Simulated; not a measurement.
The input (input.yaml):

```yaml
crystal:
  periodic: [false, false, false]
  atoms:
    - { symbol: B, position_ang: [-0.356366, -0.651533, 0.456208] }
    - { symbol: H, position_ang: [0.923464, -0.00625, 0.65982] }
    - { symbol: H, position_ang: [0.912061, 0.601006, 0.045965] }
    - { symbol: C, position_ang: [-1.260455, -0.086586, -0.687828] }
    - { symbol: H, position_ang: [-2.195189, -0.666037, -0.720503] }
    - { symbol: H, position_ang: [-1.516065, 0.977596, -0.539834] }
    - { symbol: H, position_ang: [-0.769548, -0.168197, -1.674428] }
basis:
  gaussian: { orbitals: def2-SVP }
hamiltonian:
  xc: pbe0
md:
  timestep: 0.5
  n_steps: 200
  ensemble: nve
  temperature: 300.0
  initial_velocities: maxwell_boltzmann
  seed: 7121
```

Command:

```bash
$ dft run input.yaml --threads 1 --pin off --max-ram 2048MiB --backend cpu --events-out ev --progress --plain --runs-dir out
```

Hardware: 1 thread of Arm Neoverse V1, on a shared host.

**Question.** Roughly how long does this run take, and how much memory?

**Answer.** 3.1 min, with a peak of 0.092 GiB, for 201 ionic steps.
